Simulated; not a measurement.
`CC1(F)CC1` + H₂ → `FC1CC1` + CH₄ at 600 K and 1 bar (hydrogenolysis of a C–C bond).

Program: an electronic-structure code. Geometries: PBE0-D4/def2-TZVP. ΔE: electronic, gas phase. CCSD(T)/CBS adds triple-zeta CCSD(T) − MP2 to the extrapolated MP2 energy (def2 sets, frozen cores). This one scheme is used for every species.

```tsv
species	CCSD(T)/CBS energy (Eh)	H − E (kJ/mol)	S (J/(mol·K))
`CC1(F)CC1`	-256.18227	320.8	385.4
H₂	-1.17544	43.9	150.8
`FC1CC1`	-216.91305	234.5	334.3
CH₄	-40.46206	140.4	215.7
```

H − E and S are ideal-gas, rigid-rotor, harmonic terms from PBE0-D4/def2-TZVP. For small species the MP2-based limit differs from directly extrapolated CCSD(T) by up to some mEh (0.8 for H₂); such offsets cancel only in part. 1 Eh = 2625.50 kJ/mol, R = 8.31446 J/(mol·K).

By hand: ΔE, ΔH, ΔS and ΔG.

ΔE = (-216.91305) + (-40.46206) − (-256.18227) − (-1.17544) = -0.01740 Eh = -45.7 kJ/mol. Δ(H − E) = 234.5 + 140.4 − 320.8 − 43.9 = 10.2, so ΔH = -35.5 kJ/mol. ΔS = 334.3 + 215.7 − 385.4 − 150.8 = 13.8 J/(mol·K). ΔG = -35.5 − 600 × (13.8)/1000 = -43.8 kJ/mol.

By hand: the equilibrium constant, and the temperature at which ΔG would vanish if ΔH and ΔS stayed fixed.

log₁₀ K = −ΔG/(RT ln 10) = 3.8. ΔH and −TΔS have one sign here, so there is no such temperature.

The number of gas molecules stays the same, so ΔS is small and ΔH decides. A doubt of 5 kJ/mol in ΔE shifts log₁₀ K by 0.4 here. These are equilibria of isolated gas molecules and say nothing of rates. Largest T1 diagnostic: 0.010 (customary marks: 0.02 for closed shells, 0.045 for open ones).

Wall-clock times of runs on species here (2 to 12 atoms): PBE0-D4/def2-TZVP relaxation (4 runs), 0.15 to 18 s each; PBE0-D4/def2-TZVP vibrational analysis (4 runs), 0.15 to 63 s each. They ran on 2 to 4 threads of AMD EPYC 9R45 (where recorded). Some hosts were shared, and the program was a development build.
